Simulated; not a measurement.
Input file for the program: U-r2SCAN/cc-pVTZ on BF3 (SMILES FB(F)F), a point of a bond scan (R = 1.776 Å).

Input:
```yaml
crystal:
  periodic: [false, false, false]
  atoms:
    - {symbol: F, position_ang: [1.59461113, -0.77857552, 0.07491897]}
    - {symbol: B, position_ang: [0.00000000, 0.00000000, -0.00000000]}
    - {symbol: F, position_ang: [-1.08952367, -0.73571051, -0.05074311]}
    - {symbol: F, position_ang: [-0.09166976, 1.31243313, -0.00475242]}
basis:
  gaussian:
    orbitals: cc-pVTZ
hamiltonian:
  xc: {name: r2SCAN}
magnetization: {spin_polarized: true, initial_magnetization: 0}
```

The head of its log:

```
WARN dft: RAYON_NUM_THREADS=2 ignored (pool sized by the plan → 2); use --threads N
Functional definition: r2SCAN
integrals: 0.03 GiB planned
650 factors; their error is unknown
mean field: 0.39 GiB planned
mean field evaluation 1: about -8826.0429 eV, gradient 3.5e1 eV
mean field evaluation 2: about -8809.6878 eV, gradient 8.1e1 eV
```

Q: Predict the final total energy.

A: -324.4749 hartree.
